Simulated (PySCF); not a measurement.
Simulated C 1s region for `C/C(Cl)=C\[O-]`, binding energy against the vacuum level.

Every computed line was given a Gaussian of 0.8 eV full width at half maximum and an area set by the number of equivalent atoms; the highest printed point is 100. The calculation used delta-SCF UKS SCAN, pcX-2 on the ionised atom, pcseg-1 elsewhere, spin-free X2C (PySCF).

binding energy (eV), intensity and a bar:
```
    283.9          0 
    284.0          0 
    284.1          1 
    284.2          2 
    284.3          4 #
    284.4          7 ##
    284.5         12 ###
    284.6         18 #####
    284.7         27 ########
    284.8         36 ###########
    284.9         44 #############
    285.0         49 ###############
    285.1         51 ###############
    285.2         49 ###############
    285.3         45 ##############
    285.4         42 ############
    285.5         40 ############
    285.6         44 #############
    285.7         52 ################
    285.8         66 ####################
    285.9         80 ########################
    286.0         93 ############################
    286.1        100 ##############################
    286.2         99 ##############################
    286.3         90 ###########################
    286.4         75 #######################
    286.5         58 #################
    286.6         41 ############
    286.7         26 ########
    286.8         16 #####
    286.9          8 ##
    287.0          4 #
    287.1          2 #
    287.2          1 
    287.3          0
```

**Question.** How many maxima does the curve show, and how many computed lines lie under it?

**Answer.** The curve has 2 maxima (at 285.1 and 286.1 eV). Under it lie 3 lines from 3 inequivalent carbon sites. At this width some lines have no maximum of their own.

**Question.** Decompose the envelope and assign each component. Numbering: `[CH3:1]/[C:2]([Cl:3])=[CH:4]\[O-:5]`.

**Answer.** 
```tsv
position (eV)	relative area	line	atoms	environment
285.08	1	C 1s	C2	carbon bonded to 2 C and Cl
286.13	1	C 1s	C1	allylic carbon
286.16	1	C 1s	C4	vinylic carbon bearing oxygen
```

**Question.** What are the centre and the root-mean-square width of the whole band?

**Answer.** The area-weighted mean of the lines is 285.79 eV. Their own spread about it is 0.50 eV (rms) and each Gaussian has σ = 0.8/2.355 = 0.34 eV; the variances add, which gives 0.60 eV.

Lowest listed C 1s: C2, bonded to Cl, C (double bond) and C. Highest, 1.08 eV above it: C4, bonded to O, C (double bond) and H. The widest gap between neighbouring values is 1.05 eV, between 285.08 and 286.13 eV. Summing the Pauling electronegativity differences to the bonded atoms, each weighted by its formal bond order, gives +0.61 for the lowest site and +0.54 for the highest; the largest sum, +0.61, belongs to C2, 1.08 eV below the top. The smallest sum, -1.05, belongs to C1, 1.05 eV above the lowest. The values 286.13 and 286.16 eV lie too close for their order to be trusted.

The curve has no shake-up lines and no vibrational structure. Spin contamination (⟨S²⟩ against 0.75 for a pure doublet) is marked for C 1s of C4 (0.98), which makes this value less certain. The species carries charge -1, so core ionisation leaves a neutral species. The basis sets have no added diffuse functions. Geometry: PBE0-D3(BJ)/def2-SVP; no solvent, vibrations or thermal averaging. The geometry's basis has no diffuse functions, a weakness for an anion.

The PySCF run behind this (9 atoms in its input) took 40 s on one thread (processor not recorded).
